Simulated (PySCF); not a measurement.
# C5H7F: NMR shifts at several levels of theory, part 2 of 2

PySCF 2.14.0. Atoms count from 0. The steps go on from the part before.

## Step 9: NMR shieldings: KT2/pcSseg-1

What the job is given:

```
{"job": {"kind": "nmr", "xc": "KT2", "basis": "pcSseg-1", "pop": false}, "charge": 0, "multiplicity": 1}
F      0.924373    -2.183676    -0.315221
C      0.681361    -0.969529     0.296185
C      1.251332     0.183299    -0.475675
C      0.366420     1.177495    -0.587267
C     -0.943661     0.844805     0.069014
C     -0.817495    -0.661014     0.349526
H      1.137885    -1.034809     1.302605
H      2.281685     0.190648    -0.837801
H      0.564220     2.140956    -1.064435
H     -1.812484     1.097180    -0.560757
H     -1.064816     1.425492     1.001460
H     -1.294740    -0.979701     1.286535
H     -1.273566    -1.236499    -0.471118
```

Method: GIAO KT2/pcSseg-1 NMR shielding, non-relativistic, gas phase.

The log of the run:

```text
coarse grid: 10856 points
cycle   1  E = -299.1439643693  dE =  6.128e-01  |g| = 6.784e-01  |ddm| = 3.162e+00
cycle   2  E = -299.0090958213  dE =  1.349e-01  |g| = 1.126e+00  |ddm| = 1.686e+00
cycle   3  E = -299.2299063827  dE = -2.208e-01  |g| = 1.186e-01  |ddm| = 1.184e+00
cycle   4  E = -299.2323978941  dE = -2.492e-03  |g| = 4.919e-02  |ddm| = 1.429e-01
cycle   5  E = -299.2329352684  dE = -5.374e-04  |g| = 6.845e-03  |ddm| = 4.992e-02
cycle   6  E = -299.2329437520  dE = -8.484e-06  |g| = 2.995e-03  |ddm| = 9.341e-03
final grid: 105248 points
cycle   7  E = -299.2777467826  dE = -1.751e-04  |g| = 2.673e-02  |ddm| = 6.467e-02
cycle   8  E = -299.2773866191  dE =  3.602e-04  |g| = 5.139e-02  |ddm| = 6.323e-02
cycle   9  E = -299.2778718008  dE = -4.852e-04  |g| = 4.008e-03  |ddm| = 4.575e-02
cycle  10  E = -299.2778756101  dE = -3.809e-06  |g| = 1.588e-03  |ddm| = 4.901e-03
cycle  11  E = -299.2778762098  dE = -5.997e-07  |g| = 3.674e-04  |ddm| = 1.496e-03
cycle  12  E = -299.2778762456  dE = -3.579e-08  |g| = 7.836e-05  |ddm| = 4.037e-04
cycle  13  E = -299.2778762468  dE = -1.219e-09  |g| = 7.585e-06  |ddm| = 7.619e-05
cycle  14  E = -299.2778762468  dE = -7.958e-12  |g| = 3.804e-06  |ddm| = 8.791e-06
converged SCF energy = -299.2778762468

GIAO shielding tensors (ppm)
atom      isotropic    diamagn.    paramagn.     s11        s22        s33       span
  0 F      350.857     472.367    -121.510    314.142    352.886    385.543     71.402
  1 C       83.334     244.013    -160.679     42.393     78.127    129.482     87.089
  2 C       51.639     254.827    -203.188    -43.039     64.347    133.610    176.649
  3 C       50.410     254.762    -204.353    -48.123     54.831    144.521    192.644
  4 C      148.310     248.642    -100.332    128.699    146.718    169.512     40.813
  5 C      149.303     248.615     -99.312    121.818    155.954    170.137     48.319
  6 H       25.315      29.036      -3.720     22.529     25.783     27.634      5.105
  7 H       25.170      30.594      -5.424     23.694     25.017     26.799      3.105
  8 H       25.240      30.434      -5.194     23.794     25.127     26.798      3.004
  9 H       28.660      29.056      -0.396     24.539     26.752     34.690     10.151
 10 H       28.829      29.230      -0.401     24.922     26.762     34.804      9.882
 11 H       28.915      29.310      -0.395     25.143     27.487     34.114      8.971
 12 H       29.504      29.794      -0.291     25.366     28.651     34.494      9.128
```

It took 15 s on 1 thread of Arm Neoverse V2, shared host; peak memory 0.7 GiB.

This run: δ C3 132.8, C2 131.6, C1 99.9, C4 34.9, H7 6.01, H8 5.94 ppm.

## Step 10: NMR shieldings: KT3/pcSseg-1

Same as in step 9 but for these lines:

```diff
@@ -1,2 +1,2 @@
-{"job": {"kind": "nmr", "xc": "KT2", "basis": "pcSseg-1", "pop": false}, "charge": 0, "multiplicity": 1}
+{"job": {"kind": "nmr", "xc": "KT3", "basis": "pcSseg-1", "pop": false}, "charge": 0, "multiplicity": 1}
 F      0.924373    -2.183676    -0.315221
```

Method: GIAO KT3/pcSseg-1 NMR shielding, non-relativistic, gas phase.

The log of the run:

```text
coarse grid: 10856 points
cycle   1  E = -298.7704542464  dE =  5.948e-01  |g| = 6.912e-01  |ddm| = 3.169e+00
cycle   2  E = -298.6361236877  dE =  1.343e-01  |g| = 1.125e+00  |ddm| = 1.729e+00
cycle   3  E = -298.8611324263  dE = -2.250e-01  |g| = 1.131e-01  |ddm| = 1.195e+00
cycle   4  E = -298.8633765084  dE = -2.244e-03  |g| = 4.977e-02  |ddm| = 1.408e-01
cycle   5  E = -298.8639246118  dE = -5.481e-04  |g| = 7.390e-03  |ddm| = 4.922e-02
cycle   6  E = -298.8639315861  dE = -6.974e-06  |g| = 4.699e-03  |ddm| = 1.069e-02
cycle   7  E = -298.8639371088  dE = -5.523e-06  |g| = 1.397e-03  |ddm| = 4.853e-03
final grid: 105248 points
cycle   8  E = -298.9011007383  dE = -1.823e-04  |g| = 2.215e-02  |ddm| = 6.447e-02
cycle   9  E = -298.9009154973  dE =  1.852e-04  |g| = 4.037e-02  |ddm| = 4.620e-02
cycle  10  E = -298.9011699945  dE = -2.545e-04  |g| = 2.500e-03  |ddm| = 3.246e-02
cycle  11  E = -298.9011713360  dE = -1.342e-06  |g| = 1.103e-03  |ddm| = 2.918e-03
cycle  12  E = -298.9011716338  dE = -2.978e-07  |g| = 2.939e-04  |ddm| = 1.265e-03
cycle  13  E = -298.9011716552  dE = -2.143e-08  |g| = 5.049e-05  |ddm| = 2.917e-04
cycle  14  E = -298.9011716558  dE = -6.295e-10  |g| = 9.652e-06  |ddm| = 6.043e-05
converged SCF energy = -298.9011716558

GIAO shielding tensors (ppm)
atom      isotropic    diamagn.    paramagn.     s11        s22        s33       span
  0 F      351.177     472.333    -121.155    313.822    352.528    387.182     73.360
  1 C       84.204     243.724    -159.520     44.499     79.035    129.078     84.579
  2 C       52.646     253.742    -201.096    -42.140     66.498    133.580    175.720
  3 C       51.342     253.767    -202.425    -47.002     57.135    143.894    190.896
  4 C      147.312     247.842    -100.530    128.503    145.684    167.749     39.246
  5 C      148.244     247.801     -99.557    122.050    154.225    168.457     46.407
  6 H       25.560      29.181      -3.621     22.765     26.025     27.890      5.126
  7 H       25.346      30.909      -5.563     23.847     25.238     26.953      3.106
  8 H       25.411      30.739      -5.328     24.002     25.288     26.944      2.943
  9 H       28.821      29.128      -0.307     24.809     26.937     34.716      9.906
 10 H       28.988      29.304      -0.316     25.180     26.956     34.828      9.649
 11 H       29.082      29.427      -0.345     25.418     27.686     34.141      8.723
 12 H       29.626      29.878      -0.252     25.582     28.812     34.484      8.902
```

Run time: 14 s. Hardware: 1 thread of Arm Neoverse V2, shared host; peak memory 0.7 GiB.

Key values: δ C3 131.0, C2 129.7, C1 98.1, C4 35.0, H7 5.97, H8 5.91 ppm.

## Step 11: Nuclear shieldings: B97-D/pcSseg-1

Same as in step 10 but for these lines:

```diff
@@ -1,2 +1,2 @@
-{"job": {"kind": "nmr", "xc": "KT3", "basis": "pcSseg-1", "pop": false}, "charge": 0, "multiplicity": 1}
+{"job": {"kind": "nmr", "xc": "B97-D", "basis": "pcSseg-1", "pop": false}, "charge": 0, "multiplicity": 1}
 F      0.924373    -2.183676    -0.315221
```

Level: GIAO B97-D/pcSseg-1 NMR shielding, non-relativistic, gas phase.

The log of the run:

```text
coarse grid: 10856 points
cycle   1  E = -294.2087023878  dE =  5.531e-01  |g| = 6.408e-01  |ddm| = 3.206e+00
cycle   2  E = -294.0974827616  dE =  1.112e-01  |g| = 1.034e+00  |ddm| = 1.461e+00
cycle   3  E = -294.2894974222  dE = -1.920e-01  |g| = 1.021e-01  |ddm| = 9.605e-01
cycle   4  E = -294.2911409748  dE = -1.644e-03  |g| = 4.748e-02  |ddm| = 1.148e-01
cycle   5  E = -294.2916169740  dE = -4.760e-04  |g| = 8.014e-03  |ddm| = 4.562e-02
cycle   6  E = -294.2916174838  dE = -5.097e-07  |g| = 7.593e-03  |ddm| = 1.265e-02
cycle   7  E = -294.2916330360  dE = -1.555e-05  |g| = 1.097e-03  |ddm| = 6.884e-03
cycle   8  E = -294.2916332916  dE = -2.555e-07  |g| = 3.439e-04  |ddm| = 1.274e-03
final grid: 105248 points
cycle   9  E = -294.3270771210  dE = -6.895e-05  |g| = 2.030e-02  |ddm| = 4.125e-02
cycle  10  E = -294.3269054552  dE =  1.717e-04  |g| = 3.803e-02  |ddm| = 4.230e-02
cycle  11  E = -294.3271417549  dE = -2.363e-04  |g| = 1.289e-03  |ddm| = 2.985e-02
cycle  12  E = -294.3271420011  dE = -2.461e-07  |g| = 6.091e-04  |ddm| = 1.430e-03
cycle  13  E = -294.3271420839  dE = -8.288e-08  |g| = 2.224e-04  |ddm| = 6.111e-04
cycle  14  E = -294.3271420962  dE = -1.224e-08  |g| = 7.685e-05  |ddm| = 2.531e-04
cycle  15  E = -294.3271420977  dE = -1.495e-09  |g| = 6.414e-06  |ddm| = 6.905e-05
cycle  16  E = -294.3271420977  dE = -7.731e-12  |g| = 2.790e-06  |ddm| = 9.550e-06
converged SCF energy = -294.3271420977

GIAO shielding tensors (ppm)
atom      isotropic    diamagn.    paramagn.     s11        s22        s33       span
  0 F      356.469     471.761    -115.292    322.498    357.667    389.241     66.743
  1 C       77.883     243.238    -165.355     36.631     72.518    124.500     87.869
  2 C       43.804     254.500    -210.696    -55.205     57.567    129.050    184.256
  3 C       42.301     254.386    -212.085    -60.666     47.393    140.177    200.843
  4 C      143.569     247.618    -104.049    124.351    141.859    164.497     40.146
  5 C      144.095     247.689    -103.594    116.569    150.258    165.456     48.886
  6 H       25.560      29.076      -3.516     22.788     26.216     27.677      4.888
  7 H       25.398      30.744      -5.346     23.869     25.409     26.916      3.047
  8 H       25.455      30.578      -5.124     24.128     25.408     26.828      2.701
  9 H       28.905      29.149      -0.244     24.967     27.098     34.650      9.683
 10 H       29.059      29.355      -0.296     25.320     27.116     34.742      9.422
 11 H       29.145      29.418      -0.273     25.538     27.864     34.031      8.493
 12 H       29.614      29.958      -0.344     25.646     28.938     34.258      8.613
```

It took 16 s on 1 thread of Arm Neoverse V2, shared host; peak memory 0.7 GiB.

Key values: δ C3 136.9, C2 135.4, C1 101.3, C4 35.6, H7 6.01, H8 5.96 ppm.

## Step 12: NMR shieldings: B3LYP/pcSseg-1

Same as in step 11 but for these lines:

```diff
@@ -1,2 +1,2 @@
-{"job": {"kind": "nmr", "xc": "B97-D", "basis": "pcSseg-1", "pop": false}, "charge": 0, "multiplicity": 1}
+{"job": {"kind": "nmr", "xc": "B3LYP", "basis": "pcSseg-1", "pop": false}, "charge": 0, "multiplicity": 1}
 F      0.924373    -2.183676    -0.315221
```

Method: GIAO B3LYP/pcSseg-1 NMR shielding, non-relativistic, gas phase.

The log of the run:

```text
coarse grid: 10856 points
cycle   1  E = -294.4258344447  dE =  6.918e-01  |g| = 5.549e-01  |ddm| = 3.149e+00
cycle   2  E = -294.3898490548  dE =  3.599e-02  |g| = 7.550e-01  |ddm| = 1.021e+00
cycle   3  E = -294.4848006934  dE = -9.495e-02  |g| = 6.782e-02  |ddm| = 5.973e-01
cycle   4  E = -294.4854347184  dE = -6.340e-04  |g| = 3.540e-02  |ddm| = 7.259e-02
cycle   5  E = -294.4857023280  dE = -2.676e-04  |g| = 5.583e-03  |ddm| = 3.229e-02
cycle   6  E = -294.4857054488  dE = -3.121e-06  |g| = 3.979e-03  |ddm| = 7.141e-03
cycle   7  E = -294.4857094607  dE = -4.012e-06  |g| = 4.330e-04  |ddm| = 3.356e-03
final grid: 105248 points
cycle   8  E = -294.5386607090  dE = -3.102e-05  |g| = 6.602e-03  |ddm| = 2.201e-02
cycle   9  E = -294.5386501795  dE =  1.053e-05  |g| = 1.010e-02  |ddm| = 1.254e-02
cycle  10  E = -294.5386699664  dE = -1.979e-05  |g| = 7.118e-04  |ddm| = 7.657e-03
cycle  11  E = -294.5386700580  dE = -9.156e-08  |g| = 2.239e-04  |ddm| = 7.812e-04
cycle  12  E = -294.5386700667  dE = -8.773e-09  |g| = 8.276e-05  |ddm| = 2.190e-04
cycle  13  E = -294.5386700682  dE = -1.469e-09  |g| = 3.039e-05  |ddm| = 8.239e-05
cycle  14  E = -294.5386700684  dE = -2.245e-10  |g| = 3.610e-06  |ddm| = 2.582e-05
converged SCF energy = -294.5386700684

GIAO shielding tensors (ppm)
atom      isotropic    diamagn.    paramagn.     s11        s22        s33       span
  0 F      364.776     472.130    -107.355    331.718    366.530    396.078     64.360
  1 C       77.796     242.551    -164.755     36.420     72.156    124.811     88.391
  2 C       37.418     254.733    -217.315    -71.611     55.002    128.862    200.473
  3 C       35.331     254.583    -219.252    -78.340     43.727    140.607    218.947
  4 C      144.563     246.909    -102.347    124.899    143.095    165.694     40.795
  5 C      144.168     246.920    -102.752    115.683    150.489    166.332     50.650
  6 H       25.697      29.030      -3.333     22.877     26.256     27.958      5.081
  7 H       25.328      30.518      -5.190     23.689     25.234     27.059      3.370
  8 H       25.373      30.391      -5.018     23.926     25.235     26.957      3.031
  9 H       28.958      29.125      -0.166     24.918     27.058     34.898      9.980
 10 H       29.125      29.296      -0.171     25.283     27.103     34.989      9.706
 11 H       29.127      29.318      -0.192     25.366     27.793     34.221      8.855
 12 H       29.589      29.808      -0.219     25.502     28.868     34.397      8.895
```

Wall time 9.8 s (1 thread of Arm Neoverse V2, shared host); peak memory 0.73 GiB.

Key values: δ C3 143.9, C2 141.8, C1 101.4, C5 35.1, H7 6.06, H8 6.01 ppm.

## Step 13: Run by run: NMR shifts

Shifts (ppm) of some atoms, chosen among heavy atoms and hydrogens apart, with basis size and wall time:

```csv
run,C3,C2,C1,C4,H6,H10,F0,functions,time
HF/pcSseg-1,144.3,140.5,87.6,27.9,5.15,2.00,-158.7,137,4.4 s
LDA/pcSseg-1,147.8,146.3,107.8,36.4,6.11,2.43,-215.9,137,12 s
PBE/pcSseg-1,141.4,140.1,103.7,36.1,5.92,2.37,-207.4,137,15 s
BLYP/pcSseg-1,141.9,140.5,104.8,36.6,5.88,2.35,-204.6,137,15 s
BP86/pcSseg-1,141.3,140.0,103.8,36.1,5.92,2.36,-209.5,137,14 s
OPBE/pcSseg-1,135.4,134.2,98.7,35.2,5.83,2.37,-200.4,137,16 s
KT2/pcSseg-1,132.8,131.6,99.9,34.9,5.86,2.35,-212.3,137,15 s
KT3/pcSseg-1,131.0,129.7,98.1,35.0,5.76,2.33,-201.7,137,14 s
B97-D/pcSseg-1,136.9,135.4,101.3,35.6,5.85,2.35,-201.7,137,16 s
B3LYP/pcSseg-1,143.9,141.8,101.4,34.7,5.69,2.26,-192.8,137,9.8 s
```

## Step 14: Outcome

This closing draws on all 2 parts.

| quantity | value |
| --- | --- |
| point group | C1 |
| rotational constants (main isotopes) | 6.98, 3.26, 2.42 GHz |
| 13C shifts against TMS (HF/pcSseg-1) | 144.3, 140.5, 87.6, 30.4, 27.9 ppm |
| 1H shifts against TMS (HF/pcSseg-1) | 6.19, 6.19, 5.15, 2.21, 2.19, 2.00, 1.84 ppm |
| 19F shifts against CFCl3 (HF/pcSseg-1) | -158.7 ppm |
| range of the shift of F0 | -215.9 to -158.7 ppm |

What this shows: Single values in the summary come from the first run of each kind that ended normally (HF/pcSseg-1), which need not be the best level. Relaxing lowered the energy by 0.175 eV in 5 steps; the close pair that moved most is C2–C3, from 1.284 to 1.336 Å. No frequency check was run at this level, so the end point may be a saddle. At HF/pcSseg-1: Shielding is most anisotropic at C3 (span 243 ppm, paramagnetic term -210 ppm). Across the 10 runs the shift of F0 moves most, between -215.9 (LDA/pcSseg-1) and -158.7 ppm (HF/pcSseg-1).
